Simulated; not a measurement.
Isolated molecules relaxed with PBE0-D4/def2-TZVP; ΔE leaves out vibrations. CCSD(T)/CBS adds triple-zeta CCSD(T) − MP2 to the extrapolated MP2 energy (def2 sets, frozen cores). This one scheme is used for every species. Functionals use def2-TZVPP. B3LYP here is the variant with VWN-RPA as its local correlation; programs differ in this. One conformer a species, not always the lowest.

Reaction (substitution at a C–C bond): `C#CCOCC` + NH₃ → `CCOCN` + `C#C`

```csv
level,ΔE (kJ/mol),difference from CCSD(T)/CBS
PBE-D4,26.6,3.4
r2SCAN-D4,25.0,1.8
PBE0-D4,26.1,2.9
B3LYP-D4,24.3,1.1
ωB97X-V,21.0,-2.2
ωB97M-V,21.9,-1.3
B2PLYP,22.3,-0.9
PBE,24.8,1.6
r2SCAN,24.4,1.2
PBE0,24.3,1.1
B3LYP,21.4,-1.8
HF/def2-TZVPP,15.8,-7.4
MP2/def2-TZVPP,26.6,3.4
SCS-MP2/def2-TZVPP,23.5,0.3
CCSD/def2-TZVPP,21.0,-2.2
CCSD(T)/def2-TZVPP,22.0,-1.2
HF/def2-QZVPP,16.0,-7.2
MP2/def2-QZVPP,27.4,4.2
SCS-MP2/def2-QZVPP,24.3,1.1
HF/CBS(def2),16.1,-7.1
MP2/CBS(def2),27.8,4.6
CCSD/CBS(def2),22.2,-1.0
CCSD(T)/CBS,23.2,0
```

Largest T1 diagnostic among the species: 0.013.

In def2-TZVPP, CCSD(T) changes the Hartree–Fock value by +6.3 kJ/mol (the triples alone add +1.0 kJ/mol) and MP2 changes it by +10.8 kJ/mol.

CCSD(T)/CBS has its own doubt, a few kJ/mol and more with outer-core shells, so smaller differences from it don't rank the levels.

Wall-clock times of runs on species here (4 to 14 atoms): B97M-V/def2-TZVPP single point (3 runs), 0.85 to 9 s each; CCSD(T)/def2-TZVPP single point (4 runs), 1.1 s to 13 min each. They ran on 2 to 4 threads of AMD EPYC 7R13 or Arm Neoverse V1 (where recorded). Some hosts were shared with other jobs. The program was a development build.
